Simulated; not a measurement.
Spinel CdIn2S4 was calculated with PBEsol (PAW).

Run with plane-wave cutoff 520 eV, 6×6×6 k mesh, scalar-relativistic PAW data made under PBE.

Cell (relaxed at this level):

```cif
data_Cd8In16S32
_chemical_formula_sum 'Cd8 In16 S32'
_space_group_name_H-M_alt 'Fd-3m :1'
_space_group_IT_number 227
_space_group_name_Hall 'F 4d 2 3 -1d'
_cell_length_a 10.84870
_cell_length_b 10.84870
_cell_length_c 10.84870
_cell_angle_alpha 90.000
_cell_angle_beta 90.000
_cell_angle_gamma 90.000
loop_
_atom_site_label
_atom_site_type_symbol
_atom_site_symmetry_multiplicity
_atom_site_Wyckoff_symbol
_atom_site_fract_x
_atom_site_fract_y
_atom_site_fract_z
_atom_site_occupancy
Cd1 Cd 8 a 0.00000 0.00000 0.00000 1
In1 In 16 d 0.62500 0.62500 0.62500 1
S1 S 32 e 0.38426 0.38426 0.38426 1
```
(The calculation used a cell of 14 atoms; values per cell refer to that cell.)

Estimate the elastic constant C44, elastic constant C11, Poisson ratio, polycrystal shear modulus (Hill average) and elastic constant C12 that the calculation returns.


* **elastic constant C44**: 36.3 GPa
* **elastic constant C11**: 88.5 GPa
* **Poisson ratio**: 0.355
* **polycrystal shear modulus (Hill average)**: 23.3 GPa
* **elastic constant C12**: 64.5 GPa

Elastic constants are with the ions relaxed.

Spin–orbit coupling is not included.

Computed values are for the static lattice.

Cost on a shared machine: roughly 40 core-minutes.

The program is a first-principles code.
